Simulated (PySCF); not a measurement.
**U-r2SCAN/STO-6G run of PO2 (phosphorus dioxide)**

Aim: the vertical ionisation energy of PO2 (phosphorus dioxide) at U-r2SCAN/STO-6G, from 2 runs. Input form: a Python script.

The results are computed with PySCF 2.14.0.

21 further runs of the same task are left out: 8 that didn't finish, 13 set aside as unsound or not needed.

### Step 1. The molecule

PO2: 3 atoms, total charge 0, spin state doublet. As SMILES, `[O]P=O`. The shape is that of a GFN2-xTB optimisation.

Bond lengths: O1–P2 1.464 Å, P2–O3 1.464 Å. Angles: O1–P2–O3 123.4°.

### Step 2. The energy at U-r2SCAN/STO-6G

run.py

```python
from pyscf import gto, dft

molecule = gto.Mole()
molecule.atom = 'O 0.331710 1.226310 0.317670; P -0.403940 0.077030 -0.212130; O 0.072230 -1.303340 -0.105540'
molecule.max_memory = 1860
molecule.spin = 1
molecule.verbose = 4
molecule.basis = 'sto-6g'
molecule.build()

mf = dft.UKS(molecule)
mf.xc = 'r2scan'
mf.grids.level = 5
mf.conv_tol = 1e-10
mf.kernel()
if not mf.converged:
    mf = mf.newton().run(mf.mo_coeff, mf.mo_occ)

e_tot = mf.e_tot
print('E(%s) = %.9f' % ('R2SCAN', e_tot))
```

Command:

```sh
OMP_NUM_THREADS=1 python run.py
```

Output:

```text
PySCF version 2.14.0

[INPUT] num. atoms = 3
[INPUT] num. electrons = 31
[INPUT] charge = 0
[INPUT] spin (= nelec alpha-beta = 2S) = 1
[INPUT] symmetry False subgroup None
[INPUT] Mole.unit = angstrom
[INPUT] Symbol           X                Y                Z      unit          X                Y                Z       unit  Magmom
[INPUT]  1 O      0.331710000000   1.226310000000   0.317670000000 AA    0.626841052779   2.317390043815   0.600309297991 Bohr   0.0
[INPUT]  2 P     -0.403940000000   0.077030000000  -0.212130000000 AA   -0.763335970757   0.145565603375  -0.400867602804 Bohr   0.0
[INPUT]  3 O      0.072230000000  -1.303340000000  -0.105540000000 AA    0.136494917977  -2.462955647191  -0.199441695187 Bohr   0.0

nuclear repulsion = 99.8915577987568
number of shells = 11
number of NR pGTOs = 114
number of NR cGTOs = 19
basis = sto-6g
ecp = {}

[... 37 lines left out ...]
WARN: HOMO -0.236750854755839 >= LUMO -0.236750854755841
[... 42 lines left out ...]
converged SCF energy = -489.764796875126  <S^2> = 0.75319502  2S+1 = 2.0031925
E(R2SCAN) = -489.764796875
```

Wall time 6.6 s (1 thread of Arm Neoverse V1, shared host); peak memory 0.21 GiB.

### Step 3. The singlet cation

job.py

```python
from pyscf import gto, dft

mol = gto.M(
    atom=[
    ('O', (0.331710, 1.226310, 0.317670)),
    ('P', (-0.403940, 0.077030, -0.212130)),
    ('O', (0.072230, -1.303340, -0.105540)),
],
    charge=1,
    basis='sto-6g',
    max_memory=1860,
    spin=0,
    verbose=3,
)

mf = dft.RKS(mol)
mf.xc = 'r2scan'
mf.grids.level = 5
mf.conv_tol = 1e-10
mf.kernel()
if not mf.converged:
    mf = mf.newton().run(mf.mo_coeff, mf.mo_occ)

e_tot = mf.e_tot
print('E(%s) = %.9f' % ('R2SCAN', e_tot))
```

Command:

```sh
OMP_NUM_THREADS=1 python job.py
```

Output:

```text
converged SCF energy = -489.472006371361
E(R2SCAN) = -489.472006371
```

Run time: 4.5 s. Hardware: 1 thread of Arm Neoverse V1, shared host; peak memory 0.2 GiB.

### Step 4. Results

At U-r2SCAN/STO-6G:

```
                                          quantity          value
                         doublet PO2: total energy  -489.76480 Eh
                        doublet PO2: dipole moment         1.02 D
   doublet PO2: HOMO energy (highest over α and β)       -2.88 eV
    doublet PO2: LUMO energy (lowest over α and β)       -1.00 eV
                                 doublet PO2: ⟨S²⟩          0.753
                      singlet cation: total energy  -489.47201 Eh
                       singlet cation: HOMO energy      -14.53 eV
                       singlet cation: LUMO energy      -12.97 eV
                     singlet cation: HOMO–LUMO gap        1.56 eV
vertical ionisation energy (to the singlet cation)       7.967 eV
```

What this shows: Removing an electron at fixed nuclei costs 7.97 eV (769 kJ/mol). Only the singlet of the ionised species was computed; a triplet could lie lower. In a minimal basis such a difference can be off by several eV, whatever the method. Mulliken charges (doublet PO2) run from -0.37 on O1 to +0.74 on P2. Mulliken charges (singlet cation) run from -0.12 on O1 to +1.23 on P2.
